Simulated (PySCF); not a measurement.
**Basis-set dependence of population analyses: `CCCCS`**

Compound: C₄H₁₀S.
Atom-mapped SMILES: `[CH3:1][CH2:2][CH2:3][CH2:4][SH:5]` (hydrogens: H6, H7, H8 on C1; H9, H10 on C2; H11, H12 on C3; H13, H14 on C4; H15 on S5)

PBE0 throughout (PySCF), one geometry, spherical d and f functions. One conformer (not necessarily the lowest) at the PBE0-D3(BJ)/def2-SVP geometry, without solvent, vibrations or thermal averaging. Atoms taken as equivalent share a column and are averaged. The first 7 of 10 kinds of atom are listed.

Mulliken charges (e):

```
        basis  functions      C1      C2      C3      C4      S5  H6/H7/H8  H9/H10
       STO-3G         39  -0.231  -0.138  -0.142  -0.222  +0.071    +0.076  +0.073
        6-31G         69  -0.491  -0.315  -0.282  -0.607  +0.049    +0.166  +0.162
     pcSseg-0         69  -0.627  -0.525  -0.433  -0.776  -0.024    +0.230  +0.239
       6-31G*         94  -0.524  -0.321  -0.304  -0.499  -0.080    +0.175  +0.166
     def2-SVP        124  -0.066  -0.115  -0.042  -0.177  -0.104    +0.042  +0.037
      cc-pVDZ        124  -0.075  -0.116  -0.050  -0.176  -0.113    +0.044  +0.037
6-311+G(2d,p)        203  -0.652  -0.087  -0.270  -0.074  -0.339    +0.146  +0.131
  aug-cc-pVDZ        209  +0.414  +0.564  +0.519  +0.094  +0.194    -0.128  -0.273
    def2-TZVP        221  -0.361  -0.184  -0.210  -0.177  -0.231    +0.121  +0.099
     IGLO-III        284  -0.364  -0.195  -0.219  -0.392  +0.120    +0.116  +0.107
      cc-pVTZ        294  -0.300  -0.165  -0.153  -0.176  -0.176    +0.097  +0.088
     pcSseg-2        327  -0.057  -0.052  -0.070  -0.050  -0.116    +0.030  +0.017
```

IAO charges (e):

```
        basis  functions      C1      C2      C3      C4      S5  H6/H7/H8  H9/H10
       STO-3G         39  -0.392  -0.253  -0.259  -0.352  +0.075    +0.131  +0.128
        6-31G         69  -0.428  -0.254  -0.259  -0.336  -0.099    +0.143  +0.133
     pcSseg-0         69  -0.420  -0.261  -0.264  -0.347  -0.090    +0.141  +0.135
       6-31G*         94  -0.408  -0.242  -0.247  -0.325  -0.071    +0.136  +0.126
     def2-SVP        124  -0.397  -0.236  -0.241  -0.318  -0.068    +0.132  +0.123
      cc-pVDZ        124  -0.407  -0.240  -0.246  -0.322  -0.077    +0.135  +0.125
6-311+G(2d,p)        203  -0.420  -0.249  -0.254  -0.333  -0.078    +0.140  +0.129
  aug-cc-pVDZ        209  -0.418  -0.247  -0.252  -0.325  -0.090    +0.139  +0.129
    def2-TZVP        221  -0.420  -0.249  -0.253  -0.335  -0.072    +0.140  +0.129
     IGLO-III        284  -0.421  -0.250  -0.254  -0.335  -0.071    +0.140  +0.130
      cc-pVTZ        294  -0.421  -0.249  -0.254  -0.333  -0.080    +0.140  +0.130
     pcSseg-2        327  -0.420  -0.249  -0.254  -0.334  -0.076    +0.140  +0.129
```

Hirshfeld charges (e):

```json
{"basis": "STO-3G", "functions": "39", "C1": "-0.042", "C2": "-0.010", "C3": "-0.017", "C4": "-0.016", "S5": "-0.030", "H6/H7/H8": "+0.013", "H9/H10": "+0.009"}
{"basis": "6-31G", "functions": "69", "C1": "-0.098", "C2": "-0.049", "C3": "-0.058", "C4": "-0.052", "S5": "-0.096", "H6/H7/H8": "+0.035", "H9/H10": "+0.030"}
{"basis": "pcSseg-0", "functions": "69", "C1": "-0.100", "C2": "-0.046", "C3": "-0.060", "C4": "-0.053", "S5": "-0.072", "H6/H7/H8": "+0.035", "H9/H10": "+0.028"}
{"basis": "6-31G*", "functions": "94", "C1": "-0.099", "C2": "-0.052", "C3": "-0.058", "C4": "-0.051", "S5": "-0.103", "H6/H7/H8": "+0.035", "H9/H10": "+0.031"}
{"basis": "def2-SVP", "functions": "124", "C1": "-0.110", "C2": "-0.059", "C3": "-0.070", "C4": "-0.064", "S5": "-0.064", "H6/H7/H8": "+0.038", "H9/H10": "+0.034"}
{"basis": "cc-pVDZ", "functions": "124", "C1": "-0.108", "C2": "-0.058", "C3": "-0.067", "C4": "-0.062", "S5": "-0.072", "H6/H7/H8": "+0.037", "H9/H10": "+0.033"}
{"basis": "6-311+G(2d,p)", "functions": "203", "C1": "-0.113", "C2": "-0.069", "C3": "-0.080", "C4": "-0.078", "S5": "-0.063", "H6/H7/H8": "+0.040", "H9/H10": "+0.038"}
{"basis": "aug-cc-pVDZ", "functions": "209", "C1": "-0.121", "C2": "-0.073", "C3": "-0.083", "C4": "-0.081", "S5": "-0.058", "H6/H7/H8": "+0.042", "H9/H10": "+0.040"}
{"basis": "def2-TZVP", "functions": "221", "C1": "-0.117", "C2": "-0.069", "C3": "-0.078", "C4": "-0.076", "S5": "-0.066", "H6/H7/H8": "+0.041", "H9/H10": "+0.038"}
{"basis": "IGLO-III", "functions": "284", "C1": "-0.121", "C2": "-0.072", "C3": "-0.084", "C4": "-0.081", "S5": "-0.048", "H6/H7/H8": "+0.042", "H9/H10": "+0.039"}
{"basis": "cc-pVTZ", "functions": "294", "C1": "-0.117", "C2": "-0.068", "C3": "-0.076", "C4": "-0.074", "S5": "-0.067", "H6/H7/H8": "+0.041", "H9/H10": "+0.038"}
{"basis": "pcSseg-2", "functions": "327", "C1": "-0.121", "C2": "-0.072", "C3": "-0.082", "C4": "-0.080", "S5": "-0.060", "H6/H7/H8": "+0.042", "H9/H10": "+0.040"}
```

Q: Which scheme is steadiest as the basis changes?

A: Largest range over the bases for any column: Hirshfeld 0.08 e, IAO 0.17 e, Mulliken 1.09 e. Hirshfeld charges move least and Mulliken charges most, counted in e. Without the minimal STO-3G basis the ranges are Hirshfeld 0.05, IAO 0.03, Mulliken 1.09 e.

Q: How much do the charges still move between the two largest bases, cc-pVTZ and pcSseg-2?

A: At most, over all atoms: Mulliken 0.242 e, IAO 0.003 e, Hirshfeld 0.007 e.

Q: What do the same runs give for the total energy, the frontier levels and the dipole moment?

A: 
| basis | energy (Eh) | HOMO (eV) | LUMO (eV) | μ (D) |
| --- | --- | --- | --- | --- |
| STO-3G | -550.0459 | -3.33 | 6.81 | 1.07 |
| 6-31G | -556.2144 | -6.71 | 1.30 | 2.24 |
| pcSseg-0 | -555.4740 | -6.81 | 1.14 | 2.22 |
| 6-31G* | -556.2783 | -6.63 | 1.06 | 1.96 |
| def2-SVP | -556.0662 | -6.57 | 1.06 | 1.71 |
| cc-pVDZ | -556.3119 | -6.60 | 0.95 | 1.75 |
| 6-311+G(2d,p) | -556.3596 | -6.74 | 0.10 | 1.84 |
| aug-cc-pVDZ | -556.3241 | -6.76 | -0.21 | 1.85 |
| def2-TZVP | -556.3720 | -6.72 | 0.49 | 1.78 |
| IGLO-III | -556.3762 | -6.66 | 0.39 | 1.60 |
| cc-pVTZ | -556.3756 | -6.73 | 0.54 | 1.79 |
| pcSseg-2 | -556.3827 | -6.77 | 0.20 | 1.84 |

The dipole is fixed by the density alone, so its range of 1.17 D shows that the density itself changes with the basis, not only its division among atoms.

Timing: 12 timed runs behind this (inputs of 15 atoms) took 3 to 38 s of wall time each (median 14 s), on one thread of Arm Neoverse V2 (where recorded). Of these: PBE0/STO-3G NMR shielding, 3 s; PBE0/6-31G NMR shielding, 5.8 s; PBE0/cc-pVDZ NMR shielding, 8.4 s; PBE0/6-311+G(2d,p) NMR shielding, 23 s; PBE0/IGLO-III NMR shielding, 28 s; PBE0/pcSseg-2 NMR shielding, 38 s. Each time covers all that its run computed. Some hosts were shared with other jobs.
